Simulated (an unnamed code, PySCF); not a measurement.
Ligands exchanged one at a time, Al Cl-SH. Gas-phase values, no solvent. One relaxed conformer stands for each flexible species; it need not be the lowest. Strings in code marks are SMILES.

Quantity: redistribution energy (mixed species minus the weighted end members), in kJ/mol.

Level 1: frozen-core CCSD(T)/cc-pVTZ // B3LYP-D3(BJ)/def2-TZVP (unnamed code)
Level 2: B3LYP-D3(BJ)/def2-TZVP (PySCF)
Level 3: BP86/6-31G* // B3LYP-D3(BJ)/def2-TZVP (PySCF)
Level 4: HF/cc-pVTZ // B3LYP-D3(BJ)/def2-TZVP (unnamed code)

```tsv
species	level 2	level 3	level 4
1 of 3 Cl replaced by SH: `[Cl][Al]([Cl])[SH]` (H–S–Al–Cl torsion 180°)	-5.15	-5.97	-4.88
2 of 3 Cl replaced by SH: `[SH][Al]([SH])[Cl]` (H–S–Al–Cl torsion 0°, Cl–Al–S–H torsion 0°)	-5.35	-6.98	-4.99
```

**Question.** What does level 1 give for each?

**Answer.** 
- 1 of 3 Cl replaced by SH: `[Cl][Al]([Cl])[SH]` (H–S–Al–Cl torsion 180°): -4.55
- 2 of 3 Cl replaced by SH: `[SH][Al]([SH])[Cl]` (H–S–Al–Cl torsion 0°, Cl–Al–S–H torsion 0°): -4.75
